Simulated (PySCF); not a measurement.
Cards and structures have been mixed up. Pair them.

Structures:
1. `[O]O` (HO2) [radical]
2. `COCCC(=[O+])O` ([C4H8O3]+) [radical]
3. `F[SiH2]CCl` (CH4ClFSi)
4. `[Cl][Ge-]([Cl])([Cl])([Cl])[Cl]` ([GeCl5]-)
5. `[AsH3]->[Cu][Br]` (AsBrCuH3)
6. `[GeH2]([CH3])[CH3]` (C2H8Ge)

Card P (geometry PBE0-D3(BJ)/def2-SVP):
- Rotational constants A, B, C: 5.828, 1.808, 1.456 GHz
- Largest isotropic hyperfine couplings (means over sets of like nuclei) (unrestricted B3LYP/IGLO-III on C O, pcH-1 on H): 17O -79.4, 1H +74.2 (×2), 1H +60.7 (×3), 17O -52.6, 13C -19.3 MHz
- Point group: C1
- Isotropic g value (unrestricted B3LYP/IGLO-III on C O, pcH-1 on H, mean-field spin–orbit): 2.00620

Card Q (geometry PBE0-D3(BJ)/def2-SVP):
- Rotational constants A, B, C: 97.020, 0.624, 0.624 GHz
- Static isotropic polarisability (B3LYP/def2-SVPD): 82.3 au
- Dipole moment (B3LYP/def2-SVPD): 7.88 D
- Lowest triplet excitation (Tamm–Dancoff) (TDA B3LYP/def2-SVPD): 4.21 eV
- Core binding energies (ΔSCF SCAN, pcX-2 on the ionised atom (unc-x2c-TZVPall on a metal), pcseg-1 elsewhere, spin-free X2C, 2p3/2 from a spin–orbit splitting computed afterwards within the 2p shell): Cu2p3/2 938.4 eV
- Strongest line among the 15 lowest singlet transitions (TDDFT B3LYP/def2-SVPD): S6 at 4.68 eV (265 nm, f = 0.099)

Card R (geometry PBE0-D3(BJ)/def2-SVP):
- Rotational constants A, B, C: 0.982, 0.817, 0.815 GHz
- Static isotropic polarisability (B3LYP/def2-SVPD): 115.2 au
- Strongest line among the 15 lowest singlet transitions (TDDFT B3LYP/def2-SVPD): S7/S8/S9 at 5.40 eV (230 nm, f = 0.082 summed over these states)
- Isotropic shieldings of nuclei other than C and H, by class (GIAO B3LYP/pcSseg-1 (pcSseg-2 on Ge)): 484 (5 Cl), 1346 (1 Ge) ppm
- Lowest singlet excitation (TDDFT B3LYP/def2-SVPD): 3.87 eV (320 nm, f = 0.000 summed over 2 states within 0.01 eV)
- HOMO energy (B3LYP/def2-SVPD): -3.93 eV

Card S (geometry PBE0-D3(BJ)/def2-SVP):
* Rotational constants A, B, C: 17.625, 1.836, 1.716 GHz
* Static isotropic polarisability (B3LYP/def2-SVPD): 53.1 au
* Lowest singlet excitation (TDDFT B3LYP/def2-SVPD): 6.51 eV (190 nm, f = 0.019)
* Vertical ionisation energy (ΔSCF B3LYP/def2-SVPD): 10.87 eV
* Point group: Cs

Card T (geometry PBE0-D3(BJ)/def2-SVP):
- Rotational constants A, B, C: 626.289, 35.081, 33.220 GHz
- Largest isotropic hyperfine couplings (means over sets of like nuclei) (unrestricted B3LYP/IGLO-III on O, pcH-1 on H): 17O -49.5, 1H -28.7, 17O -28.3 MHz
- Isotropic g value (unrestricted B3LYP/IGLO-III on O, pcH-1 on H, mean-field spin–orbit): 2.0130
- Point group: Cs

Card U (geometry PBE0-D3(BJ)/def2-SVP):
- Rotational constants A, B, C: 12.483, 5.483, 4.211 GHz
- Static isotropic polarisability (B3LYP/def2-SVPD): 59.1 au
- Dipole moment (B3LYP/def2-SVPD): 0.69 D
- Core binding energies (ΔSCF SCAN, pcX-2 on the ionised atom, pcseg-1 elsewhere, spin-free X2C): C1s 290.2 (×2) eV
- HOMO energy (B3LYP/def2-SVPD): -8.34 eV
- Isotropic shieldings of nuclei other than C and H, by class (GIAO PBE0/pcSseg-1): 1474 (1 Ge) ppm

All species are isolated and taken at one optimised geometry, non-relativistic unless stated. Electronic properties by PySCF. Metal 2p energies of this one-determinant scheme are less reliable than its 1s energies. Hyperfine couplings of like nuclei are means over topologically equivalent atoms, whose single values can differ widely in one geometry. NMR classes are plain means over equivalent atoms (diastereotopic ones count apart unless rotation or inversion swaps them), as if these changed places fast.

Question: Which card belongs to which structure?

Answer: P = 2, Q = 5, R = 4, S = 3, T = 1, U = 6. What ties each card to its structure:
- 1 (card T), HO2, monoisotopic mass 33.0 u, 2 heavy atoms: an asymmetric top with C = 33.220 GHz, the highest such constant on the cards; an open shell with its largest isotropic coupling to 17O.
- 2 (card P), [C4H8O3]+, monoisotopic mass 104.0 u, 7 heavy atoms: point group C1; an asymmetric top with C = 1.456 GHz; an open shell with its largest isotropic coupling to 17O.
- 3 (card S), CH4ClFSi, monoisotopic mass 98.0 u, 4 heavy atoms: an asymmetric top with C = 1.716 GHz; polarisability 53.1 au for 50 electrons, the smallest shown.
- 4 (card R), [GeCl5]-, monoisotopic mass 248.8 u, 6 heavy atoms: a HOMO at -3.93 eV for the only species of charge -1; a prolate symmetric top (constants that symmetry makes equal differ by optimisation noise) with C = 0.815 GHz; polarisability 115.2 au for 118 electrons, the largest shown.
- 5 (card Q), AsBrCuH3, monoisotopic mass 219.8 u, 3 heavy atoms: core lines of Cu; a nearly prolate symmetric top with C = 0.624 GHz, the lowest such constant on the cards; polarisability 82.3 au for 100 electrons; dipole 7.88 D.
- 6 (card U), C2H8Ge, monoisotopic mass 106.0 u, 3 heavy atoms: core lines of C; an asymmetric top with C = 4.211 GHz; polarisability 59.1 au for 52 electrons; dipole 0.69 D.

Timing: 16 timed runs behind this (inputs of 3 to 15 atoms) needed 1.6 s to 3.6 min of wall time each (median 20 s), on one thread of Arm Neoverse V2 (where recorded). Among them: PBE0/pcSseg-1 NMR shielding (11 atoms), 7.1 s; PBE0-D3(BJ)/def2-SVP geometry optimisation (6 runs, 3 to 15 atoms), 1.6 s to 3.6 min each; B3LYP/pcSseg-1 Ge:pcSseg-2 NMR shielding (6 atoms), 23 s; TDDFT B3LYP/def2-SVPD (4 runs, 6 to 11 atoms), 18 to 46 s each. Each time covers all that its run computed. Some hosts were shared with other jobs, which can slow a run.
